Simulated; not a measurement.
in.yaml

```yaml
crystal:
  periodic: [false, false, false]
  atoms:
    - {symbol: C, position_ang: [0.000000, 0.000000, 0.000000]}
    - {symbol: P, position_ang: [0.000000, 0.000000, 3.417000]}
basis:
  gaussian: {orbitals: 6-31G}
magnetization: {spin_polarized: false, initial_magnetization: 1}
correlation: {method: bccd, electrons: valence}
```

```sh
$ dft run in.yaml --threads 1 --pin off --events-out ev --progress --plain --max-ram 2393MiB
```

Output:

```
267 factors; integrals over basis functions are off by at most 1.7e-4 eV
mean field evaluation 1: about -10272.0815 eV, gradient 3.9e1 eV
mean field evaluation 2: about -10272.0918 eV, gradient 3.9e1 eV
mean field evaluation 4: about -10228.0683 eV, gradient 9.3e1 eV
mean field evaluation 8: about -10290.3680 eV, gradient 5.4e0 eV
mean field evaluation 16: about -10291.2184 eV, gradient 7.7e-7 eV
mean field evaluation 32: about -10291.0222 eV, gradient 3.0e-1 eV
mean field evaluation 64: about -10288.3746 eV, gradient 1.8e1 eV
mean field evaluation 96: about -10289.0038 eV, gradient 1.5e1 eV
mean field evaluation 128: about -10291.1547 eV, gradient 3.9e-1 eV
mean field evaluation 160: about -10290.8045 eV, gradient 4.6e-1 eV
...
cycle  20  -11.12931575 eV  change    2.2e-5 eV  update   6.0e-5
cycle  21  -11.12930611 eV  change    9.6e-6 eV  update   5.1e-5
cycle  22  -11.12931931 eV  change   -1.3e-5 eV  update   4.2e-5
cycle  23  -11.12932961 eV  change   -1.0e-5 eV  update   2.7e-5
cycle  24  -11.12931910 eV  change    1.1e-5 eV  update   1.7e-5
cycle  25  -11.12931182 eV  change    7.3e-6 eV  update   9.6e-6
cycle  26  -11.12931115 eV  change    6.7e-7 eV  update   6.6e-6
cycle  27  -11.12931148 eV  change   -3.3e-7 eV  update   4.7e-6
cycle  28  -11.12931287 eV  change   -1.4e-6 eV  update   3.5e-6
cycle  29  -11.12930456 eV  change    8.3e-6 eV  update   2.7e-6
WARN: these amplitudes may be one of several solutions (largest doubles amplitude 0.09, level shift 8.66 eV)
Total energy: -10297.33247974 eV, -378.4199888478 hartree
```

Ran on 1 thread of AMD EPYC 9B14, shared host: 2.8 s wall, 0.18 GiB peak host memory.
